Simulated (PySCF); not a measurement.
Gas-phase reaction: 2 COS + 3 C4H10 (n-butane) = 2 SH + 3 C4H8 (1-butene) + CH3COOH

Energies from PySCF, thermal terms from the rigid-rotor harmonic-oscillator model, ideal gas at 1 bar. The comparison is the NASA 1993 polynomial table, which mixes measured and estimated data. S°(298 K) at PBE0/def2-TZVP differs from the NASA 1993 table for C4H10 (n-butane) (-9 J/mol/K), C4H8 (1-butene) (-15 J/mol/K); whether the harmonic model or the table's entry is off was not settled. † marks an energy on the PBE0/def2-TZVP geometry and frequencies; other levels use their own. MP2 freezes the core. 6-31G* has spherical d functions here. Open shells (unrestricted): SH (multiplicity 2, electronic degeneracy 4); the rest are closed-shell singlets. Spin-orbit splitting is ignored; it lowers the true energy and changes the entropy of SH. B3LYP is the form with VWN-RPA correlation. For this reaction the table lies outside the span of B3LYP, M06-2X, MP2, r2SCAN, ωB97M-V, ωB97X-V in their largest bases here; which side is off was not settled. MP2 isn't extrapolated to the basis-set limit; its ΔH°(298 K) is 590.6 kJ in def2-SVP and 584.7 kJ in def2-TZVPP. The harmonic model lacks anharmonicity and excited electronic states, which grow with temperature; levels with a mode under 35 cm⁻¹ are left out. Internal rotation in C4H10 (n-butane), C4H8 (1-butene), CH3COOH is treated as a harmonic vibration of one conformer, which makes the entropy rough. The table's entry may be an old estimate for SH (not checked at source).

```json
[
 {"level": "table", "ΔH°(298 K), kJ": "499.0", "minus table": "-", "ΔG°(800 K), kJ": "334.0"},
 {"level": "B3LYP/6-31G*", "ΔH°(298 K), kJ": "553.8", "minus table": "54.8", "ΔG°(800 K), kJ": "389.4"},
 {"level": "B3LYP/def2-TZVP†", "ΔH°(298 K), kJ": "514.6", "minus table": "15.6", "ΔG°(800 K), kJ": "351.7"},
 {"level": "BLYP/def2-TZVP†", "ΔH°(298 K), kJ": "528.2", "minus table": "29.2", "ΔG°(800 K), kJ": "365.3"},
 {"level": "HF/6-31G*", "ΔH°(298 K), kJ": "397.7", "minus table": "-101.3", "ΔG°(800 K), kJ": "234.7"},
 {"level": "HF/def2-TZVP†", "ΔH°(298 K), kJ": "357.0", "minus table": "-142.0", "ΔG°(800 K), kJ": "194.0"},
 {"level": "M06-2X/def2-TZVP†", "ΔH°(298 K), kJ": "524.7", "minus table": "25.7", "ΔG°(800 K), kJ": "361.7"},
 {"level": "MP2/def2-SVP†", "ΔH°(298 K), kJ": "590.6", "minus table": "91.6", "ΔG°(800 K), kJ": "427.7"},
 {"level": "MP2/def2-TZVPP†", "ΔH°(298 K), kJ": "584.7", "minus table": "85.7", "ΔG°(800 K), kJ": "421.7"},
 {"level": "LDA/def2-TZVP†", "ΔH°(298 K), kJ": "614.0", "minus table": "115.0", "ΔG°(800 K), kJ": "451.1"}
]
```
